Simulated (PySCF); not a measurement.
H₂O, triplet, at the geometry of the source list (a higher spin typed on purpose: for a closed-shell molecule this is an excited state); DF-HF/def2-TZVPD run with PySCF.

PySCF was given this input:
```python
from pyscf import gto, scf
import numpy

mol = gto.Mole()
mol.atom = '''
    O     0.00700000    0.37900000   -0.00000000
    H    -0.77590000   -0.17530000   -0.00000000
    H     0.76890000   -0.20370000    0.00000000
'''
mol.basis = 'def2-tzvpd'
mol.spin = 2
mol.verbose = 4
mol.build()
print('smallest overlap eigenvalue', numpy.linalg.eigvalsh(mol.intor('int1e_ovlp'))[0])

mf = scf.UHF(mol)
mf = mf.density_fit(auxbasis='def2-universal-jkfit')
mf = scf.addons.remove_linear_dep_(mf, threshold=1e-2, lindep=1e-2)
mf.kernel()
mf.analyze()
```

**Question.** Write the output that PySCF gives for this input, abridged.

**Answer.** 
```
PySCF version 2.14.0

[INPUT] verbose = 4
[INPUT] num. atoms = 3
[INPUT] num. electrons = 10
[INPUT] charge = 0
[INPUT] spin (= nelec alpha-beta = 2S) = 2
[INPUT] symmetry False subgroup None
[INPUT] Mole.unit = angstrom
[INPUT] Symbol           X                Y                Z      unit          X                Y                Z       unit  Magmom
[INPUT]  1 O      0.007000000000   0.379000000000   0.000000000000 AA    0.013228082872   0.716206201210   0.000000000000 Bohr   0.0
[INPUT]  2 H     -0.775900000000  -0.175300000000   0.000000000000 AA   -1.466238500050  -0.331268989636   0.000000000000 Bohr   0.0
[INPUT]  3 H      0.768900000000  -0.203700000000   0.000000000000 AA    1.453010417178  -0.384937211574   0.000000000000 Bohr   0.0

nuclear repulsion = 9.16927409405408
number of shells = 24
number of NR pGTOs = 77
number of NR cGTOs = 58
basis = def2-tzvpd
ecp = {}
input.py:18: DeprecationWarning: remove_linear_dep_ is deprecated and will be removed in a future release. Linear dependency handling is now built into the SCF procedure by default. Linear dependency removal can be controlled using the following settings:
  pyscf.scf.hf.remove_overlap_zero_eigenvalue = True
  pyscf.scf.hf.overlap_zero_eigenvalue_threshold = 1e-6

  mf = scf.addons.remove_linear_dep_(mf, threshold=1e-2, lindep=1e-2)
smallest overlap eigenvalue 0.0019931698174775413
Applying remove_linear_dep_ on SCF object.
Using canonical orthogonalization with threshold 0.01

******** <class 'pyscf.df.df_jk.DFUHF'> ********
method = DFUHF
initial guess = minao
damping factor = 0
level_shift factor = 0
DIIS = <class 'pyscf.scf.diis.CDIIS'>
diis_start_cycle = 1
diis_space = 8
diis_damp = 0
SCF conv_tol = 1e-09
SCF conv_tol_grad = None
SCF max_cycles = 50
direct_scf = False
number electrons alpha = 6  beta = 4
Set gradient conv threshold to 3.16228e-05
******** <class 'pyscf.df.df.DF'> ********
auxbasis = def2-universal-jkfit
init E= -75.8797010886792

cycle= 1 E= -75.7841429317479  delta_E= 0.0956  |g|= 0.28  |ddm|= 1.34
cycle= 2 E= -75.8208152446981  delta_E= -0.0367  |g|= 0.122  |ddm|= 0.349
cycle= 3 E= -75.825714223782  delta_E= -0.0049  |g|= 0.0277  |ddm|= 0.076
cycle= 4 E= -75.8266174790014  delta_E= -0.000903  |g|= 0.0106  |ddm|= 0.0655
cycle= 5 E= -75.8268804916862  delta_E= -0.000263  |g|= 0.00469  |ddm|= 0.0427
cycle= 6 E= -75.8269370793578  delta_E= -5.66e-05  |g|= 0.00398  |ddm|= 0.0285
cycle= 7 E= -75.8269032305081  delta_E= 3.38e-05  |g|= 0.00547  |ddm|= 0.0177
cycle= 8 E= -75.8269293864881  delta_E= -2.62e-05  |g|= 0.00497  |ddm|= 0.0101
cycle= 9 E= -75.8269213622983  delta_E= 8.02e-06  |g|= 0.00534  |ddm|= 0.00611
cycle= 10 E= -75.8269283754823  delta_E= -7.01e-06  |g|= 0.00436  |ddm|= 0.00343
cycle= 11 E= -75.8269308053993  delta_E= -2.43e-06  |g|= 0.00432  |ddm|= 0.00849
cycle= 12 E= -75.8268954633595  delta_E= 3.53e-05  |g|= 0.00529  |ddm|= 0.0226
cycle= 13 E= -75.826925065962  delta_E= -2.96e-05  |g|= 0.0046  |ddm|= 0.0127
cycle= 14 E= -75.8269068318315  delta_E= 1.82e-05  |g|= 0.00471  |ddm|= 0.0109
cycle= 15 E= -75.8269238702814  delta_E= -1.7e-05  |g|= 0.00493  |ddm|= 0.0214
cycle= 16 E= -75.8269283783084  delta_E= -4.51e-06  |g|= 0.00481  |ddm|= 0.00889
cycle= 17 E= -75.8269229592335  delta_E= 5.42e-06  |g|= 0.00402  |ddm|= 0.0109
cycle= 18 E= -75.8269210114734  delta_E= 1.95e-06  |g|= 0.00391  |ddm|= 0.00746
cycle= 19 E= -75.8269210640877  delta_E= -5.26e-08  |g|= 0.0038  |ddm|= 0.0015
cycle= 20 E= -75.8269160084803  delta_E= 5.06e-06  |g|= 0.00409  |ddm|= 0.00364
cycle= 21 E= -75.8269326495445  delta_E= -1.66e-05  |g|= 0.00347  |ddm|= 0.0167
cycle= 22 E= -75.826918851694  delta_E= 1.38e-05  |g|= 0.00371  |ddm|= 0.0176
cycle= 23 E= -75.8269211806693  delta_E= -2.33e-06  |g|= 0.00387  |ddm|= 0.00471
cycle= 24 E= -75.8268898508278  delta_E= 3.13e-05  |g|= 0.00411  |ddm|= 0.0212
cycle= 25 E= -75.8269109304631  delta_E= -2.11e-05  |g|= 0.0041  |ddm|= 0.0188
cycle= 26 E= -75.8269273766042  delta_E= -1.64e-05  |g|= 0.00445  |ddm|= 0.0252
cycle= 27 E= -75.8269259228589  delta_E= 1.45e-06  |g|= 0.00463  |ddm|= 0.0153
cycle= 28 E= -75.826915976325  delta_E= 9.95e-06  |g|= 0.00441  |ddm|= 0.0143
cycle= 29 E= -75.826932264894  delta_E= -1.63e-05  |g|= 0.00343  |ddm|= 0.0134
cycle= 30 E= -75.8269330011656  delta_E= -7.36e-07  |g|= 0.0034  |ddm|= 0.00413
cycle= 31 E= -75.8269248045228  delta_E= 8.2e-06  |g|= 0.00354  |ddm|= 0.0134
cycle= 32 E= -75.8269195941091  delta_E= 5.21e-06  |g|= 0.00307  |ddm|= 0.0115
cycle= 33 E= -75.8269308288662  delta_E= -1.12e-05  |g|= 0.0029  |ddm|= 0.01
cycle= 34 E= -75.8269277927776  delta_E= 3.04e-06  |g|= 0.00315  |ddm|= 0.0103
cycle= 35 E= -75.8269357094333  delta_E= -7.92e-06  |g|= 0.00327  |ddm|= 0.0184
cycle= 36 E= -75.8269242844188  delta_E= 1.14e-05  |g|= 0.0038  |ddm|= 0.0197
cycle= 37 E= -75.8269171653424  delta_E= 7.12e-06  |g|= 0.00385  |ddm|= 0.0178
cycle= 38 E= -75.8269326776439  delta_E= -1.55e-05  |g|= 0.00303  |ddm|= 0.0179
cycle= 39 E= -75.8269226053685  delta_E= 1.01e-05  |g|= 0.00336  |ddm|= 0.0207
cycle= 40 E= -75.826933520461  delta_E= -1.09e-05  |g|= 0.00312  |ddm|= 0.0136
cycle= 41 E= -75.826934266331  delta_E= -7.46e-07  |g|= 0.00237  |ddm|= 0.0132
cycle= 42 E= -75.8269326697056  delta_E= 1.6e-06  |g|= 0.00266  |ddm|= 0.00229
cycle= 43 E= -75.8269160136915  delta_E= 1.67e-05  |g|= 0.00299  |ddm|= 0.0146
cycle= 44 E= -75.8269179914756  delta_E= -1.98e-06  |g|= 0.00273  |ddm|= 0.0166
cycle= 45 E= -75.8269303358547  delta_E= -1.23e-05  |g|= 0.00267  |ddm|= 0.0217
cycle= 46 E= -75.8269297906932  delta_E= 5.45e-07  |g|= 0.00287  |ddm|= 0.0129
cycle= 47 E= -75.8269261166602  delta_E= 3.67e-06  |g|= 0.00291  |ddm|= 0.00556
cycle= 48 E= -75.8269047286022  delta_E= 2.14e-05  |g|= 0.00349  |ddm|= 0.0172
cycle= 49 E= -75.8269186642727  delta_E= -1.39e-05  |g|= 0.00333  |ddm|= 0.0102
cycle= 50 E= -75.8269003092094  delta_E= 1.84e-05  |g|= 0.00406  |ddm|= 0.016
SCF not converged.
SCF energy = -75.8269003092094 after 50 cycles  <S^2> = 2.0066175  2S+1 = 3.0044084
**** SCF Summaries ****
Total Energy =                         -75.826900309209407
Nuclear Repulsion Energy =               9.169274094054083
One-electron Energy =                 -121.016540679140107
Two-electron Energy =                   36.020366275876611
Two-electron Coulomb Energy =           44.864144090929472
DFT Exchange-Correlation Energy =       -8.843777815052860
**** MO energy ****
                             alpha | beta                alpha | beta
MO #1   energy= -20.8156186258997  | -20.7618617166533  occ= 1 | 1
MO #2   energy= -1.62117820389632  | -1.43506562038218  occ= 1 | 1
MO #3   energy= -0.91784680134753  | -0.876953759693706 occ= 1 | 1
MO #4   energy= -0.837966516622911 | -0.744332549676379 occ= 1 | 1
MO #5   energy= -0.810567731765614 | -0.0424237311107589 occ= 1 | 0
MO #6   energy= -0.176810509774285 | 0.0957759299422383 occ= 1 | 0
MO #7   energy= 0.0657826577480002 | 0.106192520935624  occ= 0 | 0
MO #8   energy= 0.0904521316571998 | 0.117641317827129  occ= 0 | 0
MO #9   energy= 0.0941562492500972 | 0.125405264303459  occ= 0 | 0
MO #10  energy= 0.179715600362158  | 0.225720407578271  occ= 0 | 0
MO #11  energy= 0.223318630635241  | 0.25982297242162   occ= 0 | 0
MO #12  energy= 0.241752913677337  | 0.264018984314394  occ= 0 | 0
MO #13  energy= 0.260066472228339  | 0.310574028314697  occ= 0 | 0
MO #14  energy= 0.331854939743215  | 0.35638793812201   occ= 0 | 0

To work with the spin densities directly, `use mulliken_meta_spin()` only printing them here.

 ** Mulliken spin pop alpha/beta on meta-lowdin orthogonal AOs **
 ** Mulliken Spin Density (per AO)  **
spin_pop of  0 O 1s       -0.00000
spin_pop of  0 O 2s        0.12210
spin_pop of  0 O 3s        0.00212
spin_pop of  0 O 4s        0.04658
spin_pop of  0 O 5s        0.05080
spin_pop of  0 O 6s        0.01499
spin_pop of  0 O 2px       0.00755
spin_pop of  0 O 2py       0.05408
spin_pop of  0 O 2pz       0.99408
spin_pop of  0 O 3px      -0.00001
spin_pop of  0 O 3py       0.00118
spin_pop of  0 O 3pz       0.00241
spin_pop of  0 O 4px      -0.00043
spin_pop of  0 O 4py       0.01795
spin_pop of  0 O 4pz       0.00018
spin_pop of  0 O 5px       0.00001
spin_pop of  0 O 5py       0.00124
spin_pop of  0 O 5pz       0.00001
spin_pop of  0 O 3dxy      0.00008
spin_pop of  0 O 3dyz      0.00107
spin_pop of  0 O 3dz^2     0.00012
spin_pop of  0 O 3dxz      0.00000
spin_pop of  0 O 3dx2-y2    0.00047
spin_pop of  0 O 4dxy      0.00005
spin_pop of  0 O 4dyz      0.00015
spin_pop of  0 O 4dz^2     0.00021
spin_pop of  0 O 4dxz      0.00000
spin_pop of  0 O 4dx2-y2    0.00025
spin_pop of  0 O 5dxy     -0.00019
spin_pop of  0 O 5dyz      0.00003
spin_pop of  0 O 5dz^2     0.00213
spin_pop of  0 O 5dxz      0.00000
spin_pop of  0 O 5dx2-y2    0.00008
spin_pop of  0 O 4f-3      0.00140
spin_pop of  0 O 4f-2      0.00000
spin_pop of  0 O 4f-1      0.00017
spin_pop of  0 O 4f+0      0.00000
spin_pop of  0 O 4f+1     -0.00018
spin_pop of  0 O 4f+2      0.00001
spin_pop of  0 O 4f+3      0.00000
spin_pop of  1 H 1s        0.24417
spin_pop of  1 H 2s        0.08063
spin_pop of  1 H 3s        0.00566
spin_pop of  1 H 2px       0.00231
spin_pop of  1 H 2py       0.00459
spin_pop of  1 H 2pz       0.00001
spin_pop of  1 H 3px       0.00595
spin_pop of  1 H 3py       0.01128
spin_pop of  1 H 3pz       0.00101
spin_pop of  2 H 1s        0.22161
spin_pop of  2 H 2s        0.07517
spin_pop of  2 H 3s        0.00497
spin_pop of  2 H 2px       0.00156
spin_pop of  2 H 2py       0.00433
spin_pop of  2 H 2pz       0.00000
spin_pop of  2 H 3px       0.00398
spin_pop of  2 H 3py       0.01106
spin_pop of  2 H 3pz       0.00102
 ** Mulliken Spin Density (per atom)  **
spin density of  0 O =      1.32068
spin density of  1 H =      0.35560
spin density of  2 H =      0.32371
 ** Mulliken pop alpha/beta on meta-lowdin orthogonal AOs **
 ** Mulliken pop       alpha | beta **
In total             6.00000 | 4.00000
 ** Mulliken atomic charges   ( Nelec_alpha | Nelec_beta ) **
charge of  0O =     -0.20773  (     4.76421      3.44352 )
charge of  1H =      0.09132  (     0.63214      0.27654 )
charge of  2H =      0.11641  (     0.60365      0.27994 )
Dipole moment(X, Y, Z, Debye):  0.26395,  1.34336, -0.00000
```

Convergence was not reached.
